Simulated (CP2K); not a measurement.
# [NH2]− (SMILES [NH2-]): PM6

What is the vertical singlet–triplet gap of [NH2]− at PM6? 

Program for the calculation: CP2K 2026.2.

4 further runs of the same task are left out: 4 set aside as unsound or not needed.

## Step 1: The structure to begin with

[NH2]−: 3 atoms, total charge -1, spin state singlet. As SMILES, `[NH2-]`. The coordinates come from a PBE0-D4/def2-TZVPD relaxation.

Bond lengths: N1–H2 1.027 Å, N1–H3 1.027 Å. Angles: H2–N1–H3 101.8°.

## Step 2: A single-point energy at PM6

File molecule.inp:

```
&FORCE_EVAL
 METHOD QUICKSTEP
 &DFT
  CHARGE -1
  MULTIPLICITY 1
  &QS
   METHOD PM6
   EPS_DEFAULT 1.0E-10
   &SE
    &COULOMB
     CUTOFF [angstrom] 50
     RC_RANGE [angstrom] 0
    &END
    &EXCHANGE
     CUTOFF [angstrom] 50
     RC_RANGE [angstrom] 0
    &END
   &END
  &END
  &POISSON
   PERIODIC NONE
   POISSON_SOLVER ANALYTIC
  &END
  &SCF
   SCF_GUESS ATOMIC
   EPS_SCF 1.0E-07
   MAX_SCF 30
   &OT ON
    MINIMIZER DIIS
    PRECONDITIONER FULL_ALL
   &END
   &OUTER_SCF
    EPS_SCF 1.0E-07
    MAX_SCF 10
   &END
  &END
  &PRINT
   &MOMENTS
    PERIODIC F
    REFERENCE COM
    MAX_MOMENT 1
   &END
   &MO_CUBES
    NLUMO 1
    NHOMO -1
    WRITE_CUBE F
   &END
   &HIRSHFELD OFF
   &END
  &END
 &END
 &SUBSYS
  &CELL
   ABC [angstrom] 16.8 17.4 16.5
   PERIODIC NONE
  &END
  &COORD
   SCALED T
   N    0.52410417   0.48250000   0.51495152
   H    0.51120536   0.54021264   0.51418182
   H    0.47589583   0.45978736   0.48504848
  &END
 &END
&END

&GLOBAL
 PROJECT_NAME molecule
 RUN_TYPE ENERGY
 PRINT_LEVEL MEDIUM
&END
```

Run with:

```
OMP_NUM_THREADS=1 cp2k.psmp -i molecule.inp -o molecule.out
```

Log:

```text
CP2K| version string:                                       CP2K version 2026.2
[...]
 GLOBAL| Method name                                                        CP2K
[...]
 GLOBAL| Run type                                                         ENERGY
[...]
                             - Atoms:                                          3
[...]
                             - Spherical basis functions:                      6
[...]
 Number of electrons:                                                          8
[...]
     1 OT DIIS     0.15E+00    0.0     0.42682690        -5.8059699022 -5.81E+00
[...]
    10 OT DIIS     0.15E+00    0.0     0.00000005        -7.5326806421 -6.18E-12
  *** SCF run converged in    10 steps ***
  Core-core repulsion energy [eV]:                            116.57929244247767
  Core Hamiltonian energy [eV]:                              -370.88570120660546
  Two-electron integral energy [eV]:                           98.66348868514410
  Electronic energy [eV]:                                    -321.55395686403341
  Total energy [eV]:                                         -204.97466442155570
  Atomic reference energy [eV]:                               206.86421665095912
  Heat of formation [kcal/mol]:                                43.57411301939771
[...]
 SE_DIPOLE| Moment [Debye]          1.84736054      -1.09591792       0.91072134
 SE_DIPOLE| Derivative [a.u.]       0.00000000       0.00000000       0.00000000
 *** WARNING in qs_scf_post_se.F:140 :: Printing of MO cube files not ***
 *** implemented for Semi-Empirical method.                           ***
 ENERGY| Total FORCE_EVAL ( QS ) energy [hartree]             -7.532680642119170
[...]
```

Wall time 0.54 s (1 thread of Arm Neoverse V1, shared host).

## Step 3: The triplet at the same level

File run.inp:

```
&global
 project_name run
 run_type ENERGY
 print_level MEDIUM
&end global

&force_eval
 method QS
 &dft
  charge -1
  multiplicity 3
  uks T
  &qs
   method PM6
   eps_default 1.0E-10
   &se
    &coulomb
     cutoff [angstrom] 50
     rc_range [angstrom] 0
    &end coulomb
    &exchange
     cutoff [angstrom] 50
     rc_range [angstrom] 0
    &end exchange
   &end se
  &end qs
  &poisson
   periodic NONE
   poisson_solver ANALYTIC
  &end poisson
  &scf
   scf_guess ATOMIC
   eps_scf 1.0E-07
   max_scf 30
   &ot
    minimizer DIIS
    preconditioner FULL_ALL
   &end ot
   &outer_scf
    eps_scf 1.0E-07
    max_scf 10
   &end outer_scf
  &end scf
  &print
   &moments
    periodic F
    reference COM
    max_moment 1
   &end moments
   &mo_cubes
    nlumo 1
    nhomo -1
    write_cube F
   &end mo_cubes
   &hirshfeld OFF
   &end hirshfeld
  &end print
 &end dft
 &subsys
  &cell
   abc 16.8 17.4 16.5
   periodic NONE
  &end cell
  &coord
   SCALED T
   N    0.52410417   0.48250000   0.51495152
   H    0.51120536   0.54021264   0.51418182
   H    0.47589583   0.45978736   0.48504848
  &end coord
 &end subsys
&end force_eval
```

Run with:

```
OMP_NUM_THREADS=1 cp2k.psmp run.inp > run.out
```

Log:

```text
CP2K| version string:                                       CP2K version 2026.2
[...]
 GLOBAL| Method name                                                        CP2K
[...]
 GLOBAL| Run type                                                         ENERGY
[...]
                             - Atoms:                                          3
[...]
                             - Spherical basis functions:                      6
[...]
 Number of electrons:                                                          5
[...]
     1 OT DIIS     0.15E+00    0.0     0.20829888        -6.1933221710 -6.19E+00
[...]
    14 OT DIIS     0.15E+00    0.0     0.00000005        -7.3739192722 -2.75E-12
  *** SCF run converged in    14 steps ***
  Core-core repulsion energy [eV]:                            116.57929244247767
  Core Hamiltonian energy [eV]:                              -346.59385894824857
  Two-electron integral energy [eV]:                           58.72003732369005
  Electronic energy [eV]:                                    -317.23384028640356
  Total energy [eV]:                                         -200.65454784392585
  Atomic reference energy [eV]:                               206.86421665095912
  Heat of formation [kcal/mol]:                               143.19837589042220
[...]
 SE_DIPOLE| Moment [Debye]          0.23844152      -0.14170263       0.11752128
 SE_DIPOLE| Derivative [a.u.]       0.00000000       0.00000000       0.00000000
 *** WARNING in qs_scf_post_se.F:140 :: Printing of MO cube files not ***
 *** implemented for Semi-Empirical method.                           ***
 ENERGY| Total FORCE_EVAL ( QS ) energy [hartree]             -7.373919272230628
[...]
```

Wall time 0.83 s (1 thread of Arm Neoverse V1, shared host).

## Step 4: Outcome

At PM6:

```
                                        quantity           value
                           singlet: total energy     -7.53268 Eh
                      singlet: heat of formation   43.6 kcal/mol
                           triplet: total energy     -7.37392 Eh
                      triplet: heat of formation  143.2 kcal/mol
vertical energy of the triplet above the singlet        4.320 eV
```

In words: At this shape the triplet lies 4.32 eV (417 kJ/mol) above the singlet. For an anion a state so high probably lies above electron detachment.
